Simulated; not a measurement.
Results of PBE (plane waves, PAW) for hcp Re.

Settings: plane-wave cutoff 520 eV, 18×18×12 k mesh (along the axes of the cell as run), Fermi–Dirac smearing 0.1 eV, perturbation theory, no spin polarisation, scalar-relativistic PAW data made under PBE.

Computed at the level's own relaxed cell.

```
CELL_PARAMETERS angstrom
      2.77521     0.00000     0.00000
     -1.38760     2.40340     0.00000
      0.00000     0.00000     4.48248
ATOMIC_POSITIONS crystal
  Re 0.66667 0.33333 0.75000
  Re 0.33333 0.66667 0.25000
```

Harmonic phonon frequencies (cm⁻¹; i marks an imaginary mode):

| q point | frequencies |
|---|---|
| Γ | 0 0 0 96 112 112 |
| M | … |
| K | … |

Some entries are withheld; supply them.


- M, frequencies: 109 113 114 164 191 197
- K, frequencies: 122 149 149 155 186 186

No imaginary mode appears at these points.
